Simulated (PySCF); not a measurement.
**C5H14N+: runs on many settings**

Aim: see how C5H14N+ (`CCCC[NH2+]C`) answers to the choice of functional, basis, grid and SCF options.

Programs: PySCF 2.14.0, with density-fitted response routines of our own. Each step states its level of theory. These are calculated values for one molecule, in the gas phase or a continuum, unless marked as measured. Atoms count from 0, in the outputs and in this text.

## Step 1: The molecule as given

20 atoms, charge 1, multiplicity 1; geometry from: GFN2-xTB.

Bonds of the start (Å): C0–C1 1.53, C1–C2 1.53, C2–C3 1.52, C3–N4 1.49, N4–C5 1.47, C0–H6 1.09, C0–H7 1.09, C0–H8 1.09, C1–H9 1.09, C1–H10 1.09, C2–H11 1.09, C2–H12 1.09, C3–H13 1.09, C3–H14 1.09, N4–H15 1.04, N4–H16 1.03, C5–H17 1.09, C5–H18 1.09, C5–H19 1.09.

## Step 2: J couplings: PBE0/def2-SVPD

Job settings and geometry (Å):

```
{"job": {"kind": "j", "xc": "PBE0", "basis": "def2-SVPD"}, "charge": 1, "multiplicity": 1}
C     -1.641909     0.888105    -1.289139
C     -1.849837    -0.456265    -0.592022
C     -0.966718    -0.700968     0.635799
C      0.515286    -0.874230     0.320791
N      1.155909     0.436980     0.024883
C      2.550154     0.333104    -0.442353
H     -0.754199     0.901904    -1.926115
H     -2.482596     1.079216    -1.951270
H     -1.608608     1.706613    -0.571638
H     -1.704921    -1.264414    -1.310404
H     -2.886094    -0.508759    -0.258161
H     -1.307894    -1.618131     1.116394
H     -1.101982     0.106223     1.359539
H      0.640470    -1.520254    -0.550286
H      1.039166    -1.326515     1.164931
H      0.567286     0.901007    -0.689165
H      1.119427     1.016232     0.871760
H      3.153118    -0.188901     0.298378
H      2.971402     1.322959    -0.606017
H      2.587392    -0.223228    -1.376987
```

Level: PBE0/def2-SVPD indirect spin-spin coupling, non-relativistic, gas phase.

Run with:

```bash
$ OMP_NUM_THREADS=1 python probes_run.py task.json out
```

The driver reads the jobs from task.json and runs them one after another.

Standard output:

```text
coarse grid: 15176 points
cycle   1  E = -252.9215982845  dE =  6.218e-01  |g| = 4.046e-01  |ddm| = 7.335e+00
cycle   2  E = -252.9170097075  dE =  4.589e-03  |g| = 4.606e-01  |ddm| = 1.660e+00
cycle   3  E = -252.9679435946  dE = -5.093e-02  |g| = 5.226e-02  |ddm| = 6.833e-01
cycle   4  E = -252.9684372094  dE = -4.936e-04  |g| = 1.860e-02  |ddm| = 1.076e-01
cycle   5  E = -252.9685101693  dE = -7.296e-05  |g| = 5.142e-03  |ddm| = 4.074e-02
cycle   6  E = -252.9685165372  dE = -6.368e-06  |g| = 9.721e-04  |ddm| = 1.072e-02
final grid: 142240 points
cycle   7  E = -253.0015857383  dE = -7.797e-05  |g| = 9.257e-03  |ddm| = 1.904e-01
cycle   8  E = -253.0015815974  dE =  4.141e-06  |g| = 1.018e-02  |ddm| = 3.321e-02
cycle   9  E = -253.0016082163  dE = -2.662e-05  |g| = 6.397e-04  |ddm| = 1.498e-02
cycle  10  E = -253.0016083032  dE = -8.692e-08  |g| = 2.320e-04  |ddm| = 1.569e-03
cycle  11  E = -253.0016083144  dE = -1.120e-08  |g| = 6.475e-05  |ddm| = 4.288e-04
cycle  12  E = -253.0016083153  dE = -8.412e-10  |g| = 1.651e-05  |ddm| = 1.500e-04
converged SCF energy = -253.0016083153

Indirect spin-spin couplings (Hz)
  i      j    bonds     total        FC       PSO       DSO        SD
  0 C    1 C    1     73.706    73.567    -0.045     0.184         -
  0 C    2 C    2     -4.183    -4.024    -0.165     0.006         -
  0 C    3 C    3      1.091     1.099    -0.012     0.005         -
  0 C    4 N    4     -1.077    -1.101     0.022    -0.017     0.018
  0 C    5 C    5     -0.162    -0.157     0.020    -0.025         -
  0 C    6 H    1    146.515   144.517     1.248     0.750         -
  0 C    7 H    1    169.102   167.646     0.842     0.613         -
  0 C    8 H    1    153.598   151.923     0.975     0.700         -
  0 C    9 H    2     -6.745    -6.728     0.160    -0.177         -
  0 C   10 H    2     -8.098    -8.070     0.152    -0.180         -
  0 C   11 H    3     11.465    11.634     0.261    -0.430         -
  0 C   12 H    3      3.920     3.905    -0.009     0.024         -
  0 C   14 H    4     -0.309    -0.210     0.236    -0.335         -
  0 C   15 H    5     -2.362    -2.425    -0.646     0.710         -
  0 C   16 H    5     -0.165    -0.163     0.045    -0.046         -
  0 C   17 H    6      0.266     0.317     0.169    -0.220         -
  1 C    2 C    1     74.306    74.328    -0.237     0.216         -
  1 C    3 C    2     -4.107    -3.939    -0.192     0.024         -
  1 C    4 N    3      0.088     0.079     0.009    -0.004     0.005
  1 C    5 C    4     -0.238    -0.223     0.028    -0.043         -
  1 C    6 H    2     -5.908    -5.891     0.141    -0.159         -
  1 C    7 H    2     -7.473    -7.474     0.169    -0.167         -
  1 C    8 H    2     -6.790    -6.811     0.180    -0.159         -
  1 C    9 H    1    163.092   161.480     0.738     0.874         -
  1 C   10 H    1    167.946   166.417     0.697     0.832         -
  1 C   11 H    2     -7.528    -7.498     0.070    -0.100         -
  1 C   12 H    2     -6.597    -6.616     0.114    -0.094         -
  1 C   13 H    3      4.746     4.714    -0.113     0.146         -
  1 C   14 H    3      9.063     9.226     0.224    -0.388         -
  2 C    3 C    1     75.181    75.556    -0.605     0.229         -
  2 C    4 N    2      0.812     0.703     0.102    -0.013     0.020
  2 C    5 C    3      5.106     5.195    -0.019    -0.069         -
  2 C    6 H    3      0.385     0.464     0.018    -0.097         -
  2 C    7 H    3     11.265    11.412     0.246    -0.394         -
  2 C    8 H    3      4.800     4.776    -0.066     0.089         -
  2 C    9 H    2     -6.901    -6.895     0.089    -0.095         -
  2 C   10 H    2     -6.562    -6.535     0.051    -0.079         -
  2 C   11 H    1    168.627   167.109     0.648     0.870         -
  2 C   12 H    1    157.752   156.051     0.756     0.946         -
  2 C   13 H    2     -6.917    -6.882     0.039    -0.074         -
  2 C   14 H    2     -5.973    -5.865     0.006    -0.113         -
  2 C   15 H    3      2.006     2.006    -0.191     0.192         -
  2 C   16 H    3      1.304     1.267    -0.015     0.052         -
  2 C   17 H    4     -0.246    -0.164     0.147    -0.229         -
  2 C   18 H    4      1.158     1.239     0.211    -0.292         -
  2 C   19 H    4     -0.216    -0.149     0.143    -0.210         -
  3 C    4 N    1    -14.691   -13.563    -0.302    -0.099    -0.726
  3 C    5 C    2     -1.832    -1.639    -0.182    -0.010         -
  3 C    6 H    4     -0.299    -0.298    -0.114     0.113         -
  3 C    7 H    4     -0.651    -0.560     0.207    -0.298         -
  3 C    8 H    4     -0.199    -0.180     0.050    -0.068         -
  3 C    9 H    3      4.423     4.449    -0.123     0.097         -
  3 C   10 H    3     13.587    13.732     0.239    -0.384         -
  3 C   11 H    2     -3.421    -3.442     0.068    -0.047         -
  3 C   12 H    2     -8.029    -7.963     0.007    -0.074         -
  3 C   13 H    1    180.473   179.464     0.041     0.967         -
  3 C   14 H    1    183.175   182.145     0.112     0.918         -
  3 C   15 H    2     -6.228    -6.231     0.114    -0.112         -
  3 C   16 H    2     -5.446    -5.475     0.246    -0.217         -
  3 C   17 H    3      2.464     2.457    -0.021     0.028         -
  3 C   18 H    3      9.680     9.847     0.315    -0.481         -
  3 C   19 H    3      2.137     2.135    -0.005     0.007         -
  4 N    5 C    1    -17.544   -16.337    -0.406    -0.083    -0.718
  4 N    6 H    5     -2.992    -2.966     0.136    -0.127    -0.035
  4 N    7 H    5     -1.776    -1.783    -0.068     0.091    -0.017
  4 N    8 H    5     -0.206    -0.198     0.058    -0.074     0.009
  4 N   10 H    4      0.173     0.133    -0.085     0.117     0.009
  4 N   11 H    3     -9.152    -9.199    -0.101     0.161    -0.013
  4 N   12 H    3     -4.077    -4.057     0.003    -0.060     0.036
  4 N   13 H    2      0.747     0.822    -0.103     0.024     0.004
  4 N   14 H    2      1.269     1.290    -0.069     0.035     0.013
  4 N   15 H    1    -89.824   -88.479    -1.196    -0.399     0.249
  4 N   16 H    1    -92.195   -90.706    -1.392    -0.370     0.273
  4 N   17 H    2      1.810     1.868    -0.133     0.070     0.005
  4 N   18 H    2      1.462     1.503    -0.143     0.081     0.021
  4 N   19 H    2      1.730     1.801    -0.142     0.066     0.005
  5 C   11 H    4      0.734     0.816     0.233    -0.314         -
  5 C   12 H    4     -0.373    -0.288     0.180    -0.265         -
  5 C   13 H    3      2.871     2.844    -0.014     0.042         -
  5 C   14 H    3      1.706     1.717     0.039    -0.050         -
  5 C   15 H    2     -5.702    -5.675     0.299    -0.326         -
  5 C   16 H    2     -5.721    -5.684     0.330    -0.367         -
  5 C   17 H    1    180.195   179.198     0.351     0.647         -
  5 C   18 H    1    181.619   180.604     0.399     0.617         -
  5 C   19 H    1    180.590   179.592     0.345     0.653         -
  6 H    7 H    2    -15.924   -15.531     1.860    -2.253         -
  6 H    8 H    2     -9.881    -9.416     2.033    -2.498         -
  6 H    9 H    3      4.845     4.827     0.051    -0.032         -
  6 H   10 H    3     10.446    11.251     1.885    -2.690         -
  6 H   11 H    4     -0.947    -0.484     1.194    -1.657         -
  6 H   12 H    4     -0.404    -0.141     0.670    -0.933         -
  6 H   13 H    5      0.211     0.018    -0.594     0.787         -
  6 H   14 H    5     -0.302     0.042     0.920    -1.264         -
  6 H   15 H    6      0.657    -0.539    -3.887     5.083         -
  6 H   16 H    6     -0.355    -0.230     0.430    -0.555         -
  6 H   19 H    7      0.204     0.005    -0.622     0.821         -
  7 H    8 H    2    -15.887   -15.391     1.975    -2.471         -
  7 H    9 H    3      1.006     1.232     0.562    -0.788         -
  7 H   10 H    3      5.424     5.390     0.061    -0.027         -
  7 H   11 H    4      0.432     0.839     1.206    -1.613         -
  7 H   12 H    4     -0.457    -0.105     0.930    -1.281         -
  7 H   15 H    6     -1.168    -1.040     0.349    -0.477         -
  7 H   16 H    6     -0.437    -0.149     0.861    -1.148         -
  7 H   18 H    7     -0.169    -0.004     0.525    -0.690         -
  8 H    9 H    3      9.335    10.147     1.958    -2.770         -
  8 H   10 H    3      1.127     1.361     0.593    -0.826         -
  8 H   11 H    4     -0.440    -0.035     1.050    -1.455         -
  8 H   12 H    4      0.216    -0.187    -1.111     1.514         -
  8 H   13 H    5     -0.221     0.050     0.733    -1.005         -
  8 H   15 H    6      0.258    -0.347    -1.942     2.546         -
  8 H   16 H    6      0.211     0.007    -0.622     0.826         -
  8 H   17 H    7     -0.152     0.041     0.652    -0.845         -
  9 H   10 H    2    -15.406   -14.980     1.713    -2.139         -
  9 H   11 H    3      1.904     1.994     0.292    -0.381         -
  9 H   12 H    3      8.501     9.319     1.913    -2.731         -
  9 H   13 H    4      0.237    -0.238    -1.339     1.814         -
  9 H   14 H    4     -0.508    -0.148     0.863    -1.224         -
  9 H   16 H    5     -0.408    -0.025     1.072    -1.454         -
  9 H   17 H    6     -0.180    -0.005     0.565    -0.740         -
  9 H   18 H    6     -0.176     0.014     0.603    -0.793         -
 10 H   11 H    3      3.551     3.520     0.001     0.031         -
 10 H   12 H    3      1.926     2.007     0.260    -0.341         -
 10 H   13 H    4     -0.333     0.053     0.985    -1.370         -
 10 H   14 H    4      0.507     0.914     1.171    -1.578         -
 10 H   15 H    5     -0.296    -0.005     0.643    -0.935         -
 10 H   16 H    5     -0.272     0.012     0.800    -1.085         -
 10 H   17 H    6     -0.255     0.003     0.802    -1.060         -
 10 H   18 H    6     -0.173     0.074     0.769    -1.015         -
 10 H   19 H    6     -0.237    -0.005     0.691    -0.923         -
 11 H   12 H    2    -16.248   -15.868     1.615    -1.995         -
 11 H   13 H    3      0.769     0.948     0.481    -0.660         -
 11 H   14 H    3      3.839     3.750    -0.108     0.197         -
 11 H   15 H    4     -0.895    -0.388     1.233    -1.740         -
 11 H   16 H    4     -0.788    -0.415     0.948    -1.321         -
 11 H   17 H    5     -0.294    -0.096     0.631    -0.829         -
 11 H   19 H    5     -0.323    -0.080     0.756    -0.998         -
 12 H   13 H    3      7.799     8.626     1.868    -2.695         -
 12 H   14 H    3      1.126     1.320     0.464    -0.659         -
 12 H   16 H    4      0.298    -0.190    -1.392     1.880         -
 12 H   17 H    5     -0.197    -0.016     0.593    -0.773         -
 12 H   18 H    5     -0.304    -0.112     0.663    -0.855         -
 12 H   19 H    5     -0.186     0.112     0.915    -1.213         -
 13 H   14 H    2    -14.281   -13.790     1.529    -2.020         -
 13 H   15 H    3      1.704     1.842     0.243    -0.381         -
 13 H   16 H    3      9.197    10.125     2.494    -3.422         -
 13 H   18 H    4     -0.524    -0.092     1.217    -1.649         -
 13 H   19 H    4      0.163    -0.240    -1.132     1.535         -
 14 H   15 H    3      8.720     9.632     2.389    -3.300         -
 14 H   16 H    3      3.183     3.224     0.211    -0.252         -
 14 H   17 H    4      0.167    -0.165    -0.926     1.258         -
 14 H   18 H    4     -0.761    -0.335     1.206    -1.631         -
 14 H   19 H    4     -0.321    -0.092     0.601    -0.830         -
 15 H   16 H    2    -13.997   -13.366     2.706    -3.336         -
 15 H   17 H    3     10.887    11.781     2.529    -3.423         -
 15 H   18 H    3      1.998     2.171     0.444    -0.617         -
 15 H   19 H    3      2.650     2.768     0.289    -0.407         -
 16 H   17 H    3      2.058     2.271     0.581    -0.794         -
 16 H   18 H    3      2.398     2.538     0.430    -0.570         -
 16 H   19 H    3     10.252    11.187     2.638    -3.573         -
 17 H   18 H    2    -15.110   -14.451     2.092    -2.751         -
 17 H   19 H    2    -15.092   -14.463     2.004    -2.633         -
 18 H   19 H    2    -15.040   -14.388     2.071    -2.723         -
```

Run time: 46 s. Hardware: 1 thread of Intel Xeon Platinum 8488C, shared host; peak memory 0.92 GiB.

This basis has no tight s functions, so the Fermi-contact terms are rough.

Beyond four bonds or across contacts, the largest of 1 Hz or more: N4–H6 -3.0 Hz, C0–H15 -2.4 Hz, N4–H7 -1.8 Hz, H7–H15 -1.2 Hz.

A choice of the couplings up to four bonds, sorted by the number of bonds, with means over like pairs; isotopes 13C, 1H, 15N:

| pair | bonds | J (Hz) | Fermi contact (Hz) | dihedral (°) |
| --- | --- | --- | --- | --- |
| C3–H13 | 1 | 181.8 | 180.8 | – |
| C5–H17 | 1 | 180.8 | 179.8 | – |
| C1–H9 | 1 | 165.5 | 163.9 | – |
| C2–H11 | 1 | 163.2 | 161.6 | – |
| C0–H6 | 1 | 156.4 | 154.7 | – |
| N4–H15 | 1 | -91.0 | -89.6 | – |
| C2–C3 | 1 | 75.2 | 75.6 | – |
| C1–C2 | 1 | 74.3 | 74.3 | – |
| C0–C1 | 1 | 73.7 | 73.6 | – |
| H11–H12 | 2 | -16.2 | -15.9 | – |
| H9–H10 | 2 | -15.4 | -15.0 | – |
| H17–H18 | 2 | -15.1 | -14.4 | – |
| H13–H14 | 2 | -14.3 | -13.8 | – |
| H15–H16 | 2 | -14.0 | -13.4 | – |
| H6–H7 | 2 | -13.9 | -13.4 | – |
| C0–H9 | 2 | -7.4 | -7.4 | – |
| C1–H11 | 2 | -7.1 | -7.1 | – |
| C2–H9 | 2 | -6.7 | -6.7 | – |
| C3–H9 | 3 | 9.0 | 9.1 | – |
| H13–H16 | 3 | 9.0 | 9.9 | -175 |
| C0–H11 | 3 | 7.7 | 7.8 | – |
| C1–H13 | 3 | 6.9 | 7.0 | – |
| N4–H11 | 3 | -6.6 | -6.6 | – |
| H9–H12 | 3 | 6.0 | 6.4 | – |
| H11–H14 | 3 | 5.8 | 6.2 | – |
| C2–H6 | 3 | 5.5 | 5.6 | – |
| H6–H9 | 3 | 5.4 | 5.7 | – |
| C0–N4 | 4 | -1.1 | -1.1 | – |

Means hide unlike values in this fixed geometry: C3–H9 from 4.4 to 13.6 Hz; C0–H11 from 3.9 to 11.5 Hz; C1–H13 from 4.7 to 9.1 Hz. They hold only if the pairs exchange fast.

The spin-dipole term was solved for some atoms only; pairs without it lack that part.

Quadrupole couplings from the field gradients of the same density:

```csv
atom,isotope,eQq/h (MHz),η
N4,14N,-0.328,0.55
```

(Part 1 of 3 ends here.)
